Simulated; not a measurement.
**ClH₄NSi: a barrier at many levels of theory**

How high is the barrier of this step (Si1–H3 formed, Si1–N4 tightened, H3–N4 broken), and how far do cheaper methods land from CCSD(T)?

Program: an electronic-structure code, Gaussian basis. Level of theory: single points in def2-TZVPP on PBE0-D4/def2-TZVP structures. These are calculated values, not measurements.

Levels: SPW92, PBE-D4, BLYP-D4, r2SCAN-D4, B97M-V, PBE0-D4, B3LYP-D4, r2SCAN0-D4, BHLYP-D4, CAM-B3LYP-D4, wB97X-V, wB97M-V, B2PLYP, PBE-QIDH, RPA on PBE, Hartree-Fock, MP2, CCSD, CCSD(T). The reference is CCSD(T) at the basis limit, from triple and quadruple zeta. Zero-point energies come from PBE0-D4 vibrations.

Correlated methods freeze the cores. B3LYP uses VWN-RPA correlation. B2PLYP carries no dispersion term here.

13 further runs of the same task are left out: 13 set aside as unsound or not needed.

## 1. Start, saddle and end, as given

Charge 0, multiplicity 1. The folders r, ts and p hold the start, the saddle and the end; their coordinates stand in the first inputs.

```tsv
pair	r (Å)	ts (Å)	p (Å)
Si1–H3	2.590	1.632	1.478
Si1–N4	2.033	1.854	1.701
H3–N4	1.016	1.364	2.582
```

## 2. wB97M-V/def2-TZVPP

Contents of r/in.yaml:

```yaml
crystal:
  periodic: [false, false, false]
  atoms:
    - {symbol: Si, position_ang: [-0.456357, -0.704586, -1.093017]}
    - {symbol: Cl, position_ang: [1.155592, -1.937059, -0.361405]}
    - {symbol: H, position_ang: [-0.629752, 1.439556, 0.348913]}
    - {symbol: N, position_ang: [0.109486, 0.758728, 0.200472]}
    - {symbol: H, position_ang: [-1.463761, -1.134194, -0.027187]}
    - {symbol: H, position_ang: [0.926406, 1.242530, -0.157976]}
    - {symbol: H, position_ang: [0.358187, 0.334922, 1.090199]}
basis:
  gaussian: {orbitals: def2-TZVPP}
hamiltonian: {xc: {name: wB97M-V}}
```

Contents of ts/in.yaml:

```yaml
crystal:
  periodic: [false, false, false]
  atoms:
    - {symbol: Si, position_ang: [-0.398556, -0.536965, -0.740517]}
    - {symbol: Cl, position_ang: [1.082029, -1.976169, -1.039391]}
    - {symbol: H, position_ang: [-0.575776, 1.077468, -0.581795]}
    - {symbol: N, position_ang: [0.194781, 0.721366, 0.485427]}
    - {symbol: H, position_ang: [-1.391902, -1.219986, 0.141116]}
    - {symbol: H, position_ang: [1.035982, 1.228679, 0.242354]}
    - {symbol: H, position_ang: [0.053243, 0.705505, 1.492806]}
basis:
  gaussian: {orbitals: def2-TZVPP}
hamiltonian: {xc: {name: wB97M-V}}
```

Contents of p/in.yaml:

```yaml
crystal:
  periodic: [false, false, false]
  atoms:
    - {symbol: Si, position_ang: [-0.360067, -0.297045, -0.427548]}
    - {symbol: Cl, position_ang: [0.946529, -1.739904, -1.136099]}
    - {symbol: H, position_ang: [-0.723107, 0.527074, -1.599611]}
    - {symbol: N, position_ang: [0.272457, 0.727060, 0.774009]}
    - {symbol: H, position_ang: [-1.504392, -1.037183, 0.144656]}
    - {symbol: H, position_ang: [0.946943, 1.436328, 0.535278]}
    - {symbol: H, position_ang: [0.421440, 0.383567, 1.709316]}
basis:
  gaussian: {orbitals: def2-TZVPP}
hamiltonian: {xc: {name: wB97M-V}}
```

The command line of these runs was not kept.

Further steps of the session: CCSD(T)/def2-TZVPP; MP2/def2-QZVPP; Vibrations of the start structure; Vibrations of the end structure.

What does the calculation give? Wanted: barrier, CCSD(T)/CBS; reverse barrier, CCSD(T)/CBS; step energy, CCSD(T)/CBS; barrier with zero-point energy; step energy with zero-point energy; imaginary mode at the saddle; largest T1 diagnostic.

**Answer**, as computed:

| quantity | value |
| --- | --- |
| barrier, CCSD(T)/CBS | 167.4 kJ/mol |
| reverse barrier, CCSD(T)/CBS | 315.8 kJ/mol |
| step energy, CCSD(T)/CBS | -148.4 kJ/mol |
| barrier with zero-point energy | 150.7 kJ/mol |
| step energy with zero-point energy | -157.7 kJ/mol |
| imaginary mode at the saddle | 1552i cm⁻¹ |
| largest T1 diagnostic | 0.013 |

What this shows: The functionals run from PBE-QIDH, off by +0.1 kJ/mol, to SPW92, off by -42.4 kJ/mol, against CCSD(T)/CBS. Mean unsigned error by rung: LDA 42.4, GGA 23.9, meta-GGA 17.0, hybrid 10.1, range-separated hybrid 2.6, double hybrid 2.1 kJ/mol. PBE-D4 gives a barrier 28.9 kJ/mol too low, outside chemical accuracy (1 kcal/mol, 4.2 kJ/mol). Every functional without exact exchange puts the barrier too low, the usual mark of self-interaction error, which favours the spread-out density of a saddle. The barrier rises with the share of exact exchange, from BLYP-D4 through B3LYP-D4 to BHLYP-D4 (-18.8, -5.1, +17.7 kJ/mol). Hartree-Fock, with no correlation, is off by +56.2 kJ/mol. Zero-point motion lowers the barrier by 16.7 kJ/mol. The restricted Hartree–Fock reference is unstable towards an unrestricted one at one or more of these structures.

Timing: 97 of the runs behind this (inputs of 3 to 7 atoms) needed 0.2 to 99 s of wall time each (median 2.3 s), on 2 threads (processor not recorded). For example: BLYP-D4/def2-TZVPP (5 runs, 3 to 7 atoms), 0.3 to 1.7 s each; B3LYP-D4/def2-TZVPP (5 runs, 3 to 7 atoms), 0.3 to 2.4 s each; CAM-B3LYP-D4/def2-TZVPP (5 runs, 3 to 7 atoms), 0.35 to 2.6 s each; wB97X-V/def2-TZVPP (5 runs, 3 to 7 atoms), 0.85 to 6.5 s each; MP2/def2-QZVPP (3 runs, 7 atoms), 10 to 13 s each; PBE0-D4/def2-TZVP vibrational analysis (5 runs, 3 to 7 atoms), 4 to 62 s each. This isn't a like-for-like benchmark. The program was a development build.
